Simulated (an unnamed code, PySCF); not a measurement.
Cohesive energy (eV/atom) of solids drawn from the class of elemental solids other than molecular ones, at two levels: PBE (unnamed code, PySCF; the runs differ in potentials, basis or settings), and PBE0 in the unnamed code (plane waves, PAW).

| solid | PBE | PBE0 | shift (eV/atom) |
|---|---|---|---|
| fcc Al | 3.43 | 3.40 | -0.03 |
| bcc Ba | 1.88 | 1.73 | -0.15 |
| diamond | 7.72 | 7.63 | -0.09 |
| fcc Ag | 2.53 | 2.38 | -0.15 |
| α-phase Ga | 2.63 | 2.62 | -0.01 |
| hcp Tl | 2.01 | 1.94 | -0.07 |
| hcp Zn | 1.11 | 1.17 | +0.06 |
| fcc Pb | 2.95 | 2.74 | -0.21 |
| bcc Rb | 0.77 | 0.72 | -0.05 |
| white tin (β-Sn) | 3.13 | 3.01 | -0.12 |

The shifts run from -0.21 eV/atom to +0.06 eV/atom, with a median of -0.08 eV/atom.

Of 10 rows, PBE0 is the larger in 1 and the smaller in 9.

The unnamed code's runs of these crystals have no spin polarisation.

Spin–orbit coupling is left out, also for the solids with elements from indium on (bcc Ba, hcp Tl, fcc Pb, white tin (β-Sn)); its size isn't shown.

Exact exchange on metals is sensitive to the k mesh.

Free atoms are spin-polarised, in the lowest state found; at levels without +SOC their spin–orbit coupling is left out. The solid named is at each level's own relaxed cell; a reference phase can be a single point on another level's cell. Caveats: the cell is over a tenth larger than the published one: the level's own overestimate first of all, though another phase or state, or a fault of the published cell, is possible (PBE: hcp Tl). The unnamed code's density-functional and Hartree–Fock values are scalar-relativistic unless marked +SOC, with PAW data made under PBE.
